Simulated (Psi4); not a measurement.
# H3O+ (oxonium): CASSCF(8,8)/def2-SVP (density fitting, density fitting for correlation, nat orbs yes, sweep point 6)

Aim: the energy change on altering one bond length of H3O+ (oxonium) at CASSCF(8,8)/def2-SVP (density fitting, density fitting for correlation, nat orbs yes, sweep point 6), from 2 runs. 

Program for the calculation: Psi4 1.11.

1 further run of the same task is left out (it didn't finish).

### Step 1. The structure to begin with

H3O+ has 4 atoms, charge +1, and is taken as a singlet. As SMILES, `[OH3+]`. The shape is that of a PBE0-D4/def2-TZVP optimisation.

Bond lengths: O1–H2 0.978 Å, O1–H3 0.978 Å, O1–H4 0.978 Å. Angles: H2–O1–H3 113.0°, H2–O1–H4 113.0°, H3–O1–H4 113.0°.

### Step 2. A single-point energy at CASSCF(8,8)/def2-SVP (density fitting, density fitting for correlation, nat orbs yes, sweep point 6)

Contents of h3o.py:

```python
import psi4

psi4.set_memory('1600 MB')
psi4.set_num_threads(1)
psi4.core.set_output_file('run.log', False)

molecule = psi4.geometry("""
1 1
O      0.181970    -0.056700    -0.052760
H      0.219060     0.918440     0.015140
H     -0.408890    -0.368290    -0.767380
H      0.007860    -0.493450     0.805020
symmetry c1
""")

psi4.set_options({
    'puream': True,
    'scf_type': 'df',
    'restricted_docc': [1],
    'active': [8],
    'mcscf_type': 'df',
    'mcscf_maxiter': 80,
    'mcscf_r_convergence': 0.0001,
    'mcscf_e_convergence': 1e-06,
    'nat_orbs': True,
})

e_tot, wfn = psi4.energy('casscf/def2-SVP', return_wfn=True)
print('E =', round(e_tot, 9))
```

On the command line:

```console
$ python h3o.py
```

run.log:

```text
[...]
  Running in c1 symmetry.
[...]
  Nuclear repulsion =   13.956307360664804
[...]
  Multiplicity = 1
[...]
  Nalpha       = 5
  Nbeta        = 5
[...]
    Number of basis functions: 29
[...]
   @DF-RHF iter   1:   -76.21056922760400    8.12405e-02   8.85156e-03 DIIS/ADIIS
[...]
   @DF-RHF iter   9:   -76.24649168715790   -5.11591e-13   2.07292e-09 DIIS
[...]
    Orbital Energies [Eh]
    ---------------------
    Doubly Occupied:
       1A    -21.001292     2A     -1.780089     3A     -1.137082
       4A     -1.137051     5A     -0.952538
[...]
      Warning! Maxstep = 0.80, scaling to 0.50
   @DF-MCSCF  2:    -76.319034571375   -5.4260e-02  7.63e-03  4.02e-06    8    1  TS
[...]
   @DF-MCSCF Final Energy:  -76.340437370371816
[...]
   ==> Energetics <==
    SCF energy =          -76.246491687157913
    Total MCSCF energy =  -76.340437370371816
[...]
 Multipole Moments:
 ------------------------------------------------------------------------------------
     Multipole            Electronic (a.u.)      Nuclear  (a.u.)        Total (a.u.)
 ------------------------------------------------------------------------------------
 L = 1.  Multiply by 2.5417464519 to convert [e a0] to [Debye]
 Dipole X            :         -0.0034335           -0.5737000           -0.5771335
 Dipole Y            :         -0.0008964            0.1787591            0.1778627
 Dipole Z            :          0.0023057            0.1663531            0.1686588
 Magnitude           :                                                    0.6270279
[...]
```

The script printed:

```text
E = -76.340437341
```

It took 19 s on 1 thread of Intel Xeon at 2.70GHz, shared host; peak memory 0.22 GiB.

### Step 3. The distorted shape

Contents of job.py:

```python
import psi4

psi4.set_memory(1600000000)
psi4.set_num_threads(1)
psi4.set_output_file('output.dat', False)

mol = psi4.geometry("""
1 1
O      0.321251     0.292683    -0.738951
H      0.358341     1.267823    -0.671051
H     -0.269609    -0.018907    -1.453571
H      0.007860    -0.493450     0.805020
units angstrom
symmetry c1
""")

options = {'basis': 'def2-SVP', 'puream': True, 'scf_type': 'df', 'restricted_docc': [1], 'active': [8], 'mcscf_type': 'df', 'mcscf_maxiter': 80, 'mcscf_r_convergence': 0.0001, 'mcscf_e_convergence': 1e-06, 'nat_orbs': True}
psi4.set_options(options)

result, w = psi4.energy('casscf', return_wfn=True)
print(f'total energy {result:.8f} hartree = {result * 27.211386:.5f} eV')
```

On the command line:

```console
$ python job.py
```

output.dat:

```text
[...]
  Running in c1 symmetry.
[...]
  Nuclear repulsion =   11.839487022870204
[...]
  Multiplicity = 1
[...]
  Nalpha       = 5
  Nbeta        = 5
[...]
    Number of basis functions: 29
[...]
   @DF-RHF iter   1:   -76.04095737895582   -1.74542e-01   1.08382e-02 ADIIS/DIIS
[...]
   @DF-RHF iter  11:   -76.09483755585531   -2.94165e-12   7.41924e-09 DIIS
[...]
    Orbital Energies [Eh]
    ---------------------
    Doubly Occupied:
       1A    -20.922788     2A     -1.645151     3A     -1.045826
       4A     -0.907979     5A     -0.836276
[...]
      Warning! Maxstep = 1.23, scaling to 0.50
   @DF-MCSCF  2:    -76.165396771534   -3.7331e-02  1.18e-02  1.26e-05   11    1  TS
[...]
   @DF-MCSCF Final Energy:  -76.210382841367277
[...]
   ==> Energetics <==
    SCF energy =          -76.094837555855307
    Total MCSCF energy =  -76.210382841367277
[...]
 Multipole Moments:
 ------------------------------------------------------------------------------------
     Multipole            Electronic (a.u.)      Nuclear  (a.u.)        Total (a.u.)
 ------------------------------------------------------------------------------------
 L = 1.  Multiply by 2.5417464519 to convert [e a0] to [Debye]
 Dipole X            :         -0.0160649           -0.6834784           -0.6995433
 Dipole Y            :         -0.0970410           -0.0966174           -0.1936584
 Dipole Z            :          0.1724514            0.7071947            0.8796461
 Magnitude           :                                                    1.1404567
[...]
```

The script printed:

```text
total energy -76.21038281 hartree = -2073.79014 eV
```

Wall time 32 s (1 thread of Intel Xeon at 2.70GHz, shared host); peak memory 0.22 GiB.

### Step 4. Results

At CASSCF(8,8)/def2-SVP (density fitting, density fitting for correlation, nat orbs yes, sweep point 6):

| quantity | value |
| --- | --- |
| first shape: total energy | -76.34044 Eh |
| distorted shape: total energy | -76.21038 Eh |
| energy change with the O1–H4 bond stretched from 0.978 to 1.761 Å | 3.539 eV |

With the O1–H4 bond stretched from 0.978 to 1.761 Å the energy rises by 3.54 eV (82 kcal/mol). The first shape isn't relaxed at this level, so the change isn't measured from a minimum.
